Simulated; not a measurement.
Input for the program: R-SVWN5/def2-TZVPPD on PH3 (SMILES P) with ghost functions. Files ending in .json are basis or fitting sets from the Basis Set Exchange.

Input:
```yaml
crystal:
  periodic: [false, false, false]
  atoms:
    - {symbol: P, position_ang: [0.11014149, -0.29786893, 0.05658711]}
    - {symbol: H, position_ang: [1.35459819, -0.92604765, 0.31148296]}
    - {symbol: H, position_ang: [0.32097764, -0.24325078, -1.34628937]}
    - {symbol: H, position_ang: [0.62145483, 1.00530653, 0.27668708]}
basis:
  gaussian:
    orbitals: def2-TZVPPD.json
    ghost_atoms:
      - {symbol: Si, position_ang: [-0.89776156, -0.71480738, 4.17907302]}
      - {symbol: Cl, position_ang: [0.92975965, 0.06963001, 3.60376532]}
      - {symbol: H, position_ang: [-1.59950580, 0.30261125, 4.98590197]}
      - {symbol: H, position_ang: [-0.64340221, -1.92472457, 4.98531816]}
      - {symbol: H, position_ang: [-1.66634011, -1.04455194, 2.96555684]}
hamiltonian:
  xc: {name: SVWN5}
scf: {lower_state_search: off}
```

The head of its log:

```
WARN dft: RAYON_NUM_THREADS=1 ignored (pool sized by the plan → 1); use --threads N
Functional definition: SVWN5
these checks for a lower state are left out or cut short: stability, starts, cluster_reference, orbital_swaps, neighbouring_geometries, increment
integrals: 0.19 GiB planned
1274 factors; their error is unknown
mean field: 1.15 GiB planned
mean field evaluation 1: about -9301.2817 eV, gradient 1.8e1 eV
mean field evaluation 2: about -9301.5017 eV, gradient 1.8e1 eV
```

### Question
Give the final energy of this run.

### Answer
-341.8552 hartree.
